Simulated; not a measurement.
Input file:

```yaml
crystal:
  periodic: [false, false, false]
  atoms:
    - {symbol: Na, position_ang: [0.000000, 0.000000, 0.000000]}
    - {symbol: Na, position_ang: [0.000000, 0.000000, 3.538800]}
basis:
  gaussian: {orbitals: STO-3G}
total_charge: -1
magnetization: {spin_polarized: false, initial_magnetization: 3}
hamiltonian: {pseudopotentials: {relativity: scalar}}
correlation: {method: sc_nevpt2, electrons: all, active_space: {window: {electrons: 3, orbitals: 4}}}
output: {forces: true}
```

```sh
$ dft run in.yaml --threads 1 --pin off --events-out ev --progress --plain --max-ram 2393MiB
```

Log:

```
165 factors; integrals over basis functions are off by at most 1.5e-4 eV
mean field evaluation 1: about -8679.5651 eV, gradient 3.7e0 eV
mean field evaluation 2: about -8679.7573 eV, gradient 3.7e0 eV
mean field evaluation 4: about -8679.8994 eV, gradient 6.9e-2 eV
mean field evaluation 8: about -8679.8992 eV, gradient 5.8e-7 eV
mean field evaluation 16: about -8679.8992 eV, gradient 3.5e-6 eV
mean field -8679.89917171 eV, -318.9804111135 hartree, gradient 3.5e-6 eV, S^2 3.750000; 2 other end points of the search recorded, 0 dependent functions left out
reference -8679.89917171 eV, -318.9804111135 hartree; 13, 10 occupied and 5, 8 virtual orbitals, 165 factors
state -8679.89917171 eV, -318.9804111135 hartree
state -8679.89917171 eV, -318.9804111135 hartree; corrected -8682.11294566 eV, -319.0617658055 hartree
WARN: 1 active orbitals are nearly empty or full. The corrections depend on them more than the energy does, and are more stable in an active space without them
the calculation of the forces begins
Error: an active orbital is full or empty, and SC-NEVPT2 has no forces then: leave it out of the active space
```

The run gave no result to rely on (stopped by an error).

Ran on 1 thread of Arm Neoverse V2, shared host: 0.12 s wall, 0.2 GiB peak host memory.
